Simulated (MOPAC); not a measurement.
MOPAC input (PM3):

```
PM3 FORCE THERMO(298,298) PRECISE LET UHF MS=0.5 GEO-OK AUX(PRECISION=9) THREADS=1
H3Si

Si   -0.00167657 1    0.00078768 1    0.06439084 1
H    -0.00003791 1    1.41926728 1   -0.36428284 1
H     1.24602790 1   -0.70775047 1   -0.30581912 1
H    -1.21891376 1   -0.72423773 1   -0.36979799 1
```

From the last part of the output:

```
     H    4   1.945877   0.182916   0.182950   2.046955

          HEAT OF FORMATION =      42.110617 KCALS/MOLE

          ZERO POINT ENERGY      11.390 KCAL/MOL

           NORMAL COORDINATE ANALYSIS (Total motion = 1 Angstrom)

   Root No.       1         2         3         4         5         6

                 1 A1      1 E       1 E       2 E       2 E       2 A1

                 638.6     845.8     845.8    1873.0    1873.0    1891.1

           1   -0.0093   -0.0063   -0.0213   -0.0234    0.0062   -0.0024
           2   -0.0139   -0.0193    0.0086    0.0087    0.0212   -0.0036
           3   -0.0289    0.0113    0.0027    0.0033   -0.0122   -0.0075
           4    0.0033   -0.0011   -0.0036    0.4867   -0.1282    0.3302
           5    0.1396    0.4241   -0.0658    0.0020    0.0159   -0.0051
           6    0.2904   -0.1627    0.1702   -0.0062   -0.0063   -0.0106
           7    0.1276    0.3218    0.2303    0.1271    0.1495   -0.1317
           8    0.0567    0.1312    0.0989   -0.3307   -0.3260    0.3029
           9    0.2904   -0.0669   -0.2252    0.0085   -0.0022   -0.0106
          10    0.1276   -0.1443    0.3672    0.0374   -0.1929   -0.1317
          11    0.1913   -0.0172   -0.2720    0.0866   -0.2809   -0.1975
          12    0.2257   -0.0856   -0.0205   -0.0947    0.3475    0.2299

           MASS-WEIGHTED COORDINATE ANALYSIS (NORMAL COORDINATES)

   Root No.       1         2         3         4         5         6

                 1 A1      1 E       1 E       2 E       2 E       2 A1

                 638.6     845.8     845.8    1873.0    1873.0    1891.1

           1   -0.0836   -0.0546   -0.1847   -0.1955    0.0514   -0.0221
           2   -0.1255   -0.1664    0.0743    0.0727    0.1770   -0.0331
           3   -0.2610    0.0975    0.0235    0.0277   -0.1015   -0.0689
           4    0.0056   -0.0018   -0.0060    0.7715   -0.2028    0.5752
           5    0.2385    0.6925   -0.1080    0.0031    0.0252   -0.0088
           6    0.4961   -0.2656    0.2795   -0.0098   -0.0099   -0.0184
           7    0.2180    0.5254    0.3781    0.2015    0.2364   -0.2293
           8    0.0969    0.2142    0.1624   -0.5242   -0.5154    0.5275
           9    0.4961   -0.1092   -0.3697    0.0135   -0.0035   -0.0184
          10    0.2180   -0.2356    0.6029    0.0592   -0.3050   -0.2293
          11    0.3269   -0.0281   -0.4466    0.1373   -0.4442   -0.3439
          12    0.3856   -0.1398   -0.0337   -0.1501    0.5495    0.4005

          DESCRIPTION OF VIBRATIONS

 VIBRATION          1    1A1         ATOM PAIR     ENERGY CONTRIBUTION    RADIAL
 FREQUENCY           638.63         Si1 -- H 4         +33.3% ( 42.6%)      1.1%
 TRANSITION DIPOLE   0.5291         Si1 -- H 3         +33.3% ( 42.6%)      1.1%
 TRAVEL (Ang.)       0.4552         Si1 -- H 2         +33.3% ( 42.6%)      1.1%
 REDUCED MASS        0.5096
 EFFECTIVE MASS      2.0370
 FORCE CONSTANT      0.1225

 VIBRATION          3    1E          ATOM PAIR     ENERGY CONTRIBUTION    RADIAL
 FREQUENCY           845.77         Si1 -- H 4         +60.0% ( 61.9%)      0.2%
 TRANSITION DIPOLE   0.4116         Si1 -- H 3         +31.8% ( 45.1%)      3.8%
 TRAVEL (Ang.)       0.4125         Si1 -- H 2          +8.2% ( 22.9%)     24.4%
 REDUCED MASS        0.4685
 EFFECTIVE MASS      1.5456
 FORCE CONSTANT      0.1975

 VIBRATION          5    2E          ATOM PAIR     ENERGY CONTRIBUTION    RADIAL
 FREQUENCY          1873.01         Si1 -- H 4         +61.9% ( 79.5%)     99.3%
 TRANSITION DIPOLE   0.0447         Si1 -- H 3         +33.6% ( 58.6%)     96.4%
 TRAVEL (Ang.)       0.2645         Si1 -- H 2          +4.5% ( 21.4%)     67.3%
 REDUCED MASS        0.5146
 EFFECTIVE MASS      1.4328
 FORCE CONSTANT      1.0637

 VIBRATION          6    2A1         ATOM PAIR     ENERGY CONTRIBUTION    RADIAL
 FREQUENCY          1891.08         Si1 -- H 4         +33.3% ( 56.6%)     99.1%
 TRANSITION DIPOLE   0.0682         Si1 -- H 3         +33.3% ( 56.6%)     99.1%
 TRAVEL (Ang.)       0.3273         Si1 -- H 2         +33.3% ( 56.6%)     99.1%
 REDUCED MASS        0.3329
 EFFECTIVE MASS      1.0645
 FORCE CONSTANT      0.7013

      SYMMETRY NUMBER FOR POINT-GROUP C3v =  3

          SYSTEM IS A GROUND STATE

 H3Si

          MOLECULE IS NOT LINEAR

          THERE ARE  6 GENUINE VIBRATIONS IN THIS SYSTEM
          THIS THERMODYNAMICS CALCULATION IS LIMITED TO
          MOLECULES WHICH HAVE NO INTERNAL ROTATIONS

                    CALCULATED THERMODYNAMIC PROPERTIES
                                          *
   TEMP. (K)   PARTITION FUNCTION   H.O.F.    ENTHALPY  HEAT CAPACITY ENTROPY
                                   KCAL/MOL   CAL/MOLE    CAL/K/MOL  CAL/K/MOL

 298.00  VIB.     0.1085D+01                   172.3835     2.1620     0.7399
         ROT.     0.2221D+03                   888.2803     2.9808    13.7178
         INT.     0.2409D+03                  1060.6638     5.1428    14.4576
         TRA.     0.1677D+27                  1480.4672     4.9680    36.2352
         TOT.                       42.111    2541.1310    10.1108    50.6928

   *: NOTE: HEATS OF FORMATION ARE RELATIVE TO THE
            ELEMENTS IN THEIR STANDARD STATE AT 298K
              (=  Standard Enthalpy of Formation).

            Hvib:  Zero-point energy is not included.
                   frequencies of less than zero cm-1 are not included.
            Hrot = (3/2)RT
            Htra = (3/2)RT + pV = (5/2)RT

            Heat capacity is Cp, not Cv

          For more information, see: HTTP://OpenMOPAC.net/Manual/thermochemistry.html

           FORCE CONSTANT IN CARTESIAN COORDINATES (Millidynes/A)

    ATOM   CHEMICAL       X               Y               Z
   NUMBER   SYMBOL  FORCE CONSTANT  FORCE CONSTANT  FORCE CONSTANT

      1      Si        2.888082        2.690029        1.503000
      2       H        2.028141        0.223834        0.123814
      3       H        0.502154        1.749820        0.123814
      4       H        0.502154        0.812346        1.061288

 **********************
 *                    *
 * JOB ENDED NORMALLY *
 *                    *
 **********************

 == MOPAC DONE ==
```
